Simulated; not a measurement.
Input for the program:
Input:
```yaml
crystal:
  periodic: [false, false, false]
  atoms:
    - {symbol: C, position_ang: [-0.00495017, -0.00528924, 0.30398563]}
    - {symbol: Cl, position_ang: [-0.00002372, 1.67596123, -0.00662262]}
    - {symbol: Cl, position_ang: [1.45179868, -0.83693332, -0.02670425]}
    - {symbol: Cl, position_ang: [-1.45002785, -0.83716112, -0.07396218]}
basis:
  gaussian:
    orbitals: def2-SVP
hamiltonian:
  xc: blyp
magnetization: {spin_polarized: false, initial_magnetization: 3}
```

Question: Predict the number of basis functions from BLYP/def2-SVP.

Answer: 68

Question: The input sets the CCl3 radical to a restricted open-shell quartet, an excited state (the ground state is a doublet). What is the computed total energy of this quartet (BLYP/def2-SVP)?

Answer: -1417.9130 Eh
